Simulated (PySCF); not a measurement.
F₂, singlet, at a GFN2-xTB geometry. Base run: CAMB3LYP/6-31G** in PySCF.

Geometry (Å):
```xyz
2

F      0.0000     0.0000    -0.7016
F      0.0000     0.0000     0.7016
```
All else is at PySCF's defaults.
Base energy -199.44798 Eh.

The base run was repeated with changes; each row names its change, and settings that it needs were set with it.

```json
[
 {"change": "base", "ΔE vs base (eV)": "0.00", "<S^2>": "0.000", "SCF cycles": "7"},
 {"change": "charge = 0; multiplicity = 3", "ΔE vs base (eV)": "3.15", "<S^2>": "2.005", "SCF cycles": "7"},
 {"change": "charge = 0; multiplicity = 3; reference = restricted open-shell", "ΔE vs base (eV)": "[?]", "<S^2>": "2.000", "SCF cycles": "6"},
 {"change": "charge = 1; multiplicity = 2", "ΔE vs base (eV)": "15.67", "<S^2>": "0.752", "SCF cycles": "8"},
 {"change": "reference = unrestricted", "ΔE vs base (eV)": "0.00", "<S^2>": "0.000", "SCF cycles": "7"},
 {"change": "charge = 1; multiplicity = 4", "ΔE vs base (eV)": "17.80", "<S^2>": "3.759", "SCF cycles": "7"},
 {"change": "charge = 0; multiplicity = 5; reference = restricted open-shell", "ΔE vs base (eV)": "[?]", "<S^2>": "6.000", "SCF cycles": "7"},
 {"change": "charge = -1; multiplicity = 2", "ΔE vs base (eV)": "1.31", "<S^2>": "0.752", "SCF cycles": "8"},
 {"change": "charge = 0; multiplicity = 5", "ΔE vs base (eV)": "38.08", "<S^2>": "6.006", "SCF cycles": "7"},
 {"change": "charge = 2; multiplicity = 1", "ΔE vs base (eV)": "46.91", "<S^2>": "0.000", "SCF cycles": "7"}
]
```

Problem. Fill in the missing entries.

Solution. 
- charge = 0; multiplicity = 3; reference = restricted open-shell, ΔE vs base (eV): 3.27
- charge = 0; multiplicity = 5; reference = restricted open-shell, ΔE vs base (eV): 38.22

Open shells are given as the SCF converged; they aren't shown to be the lowest states, and a large step between rows can be another state.

All states are at the same geometry, so the differences are vertical. The quintet needs one electron beyond the valence shell, and 6-31G** has no diffuse functions to hold it: both quintet rows lie far above the quartet cation (17.80 eV), so that electron is unbound and their height is set by the basis, not a real excitation energy of F₂. Another spin state of an ion may lie lower. Anions depend strongly on diffuse functions, and one that lies above the neutral species isn't bound at this level. A row whose <S^2> is well above S(S+1) is a mixture of spin states.
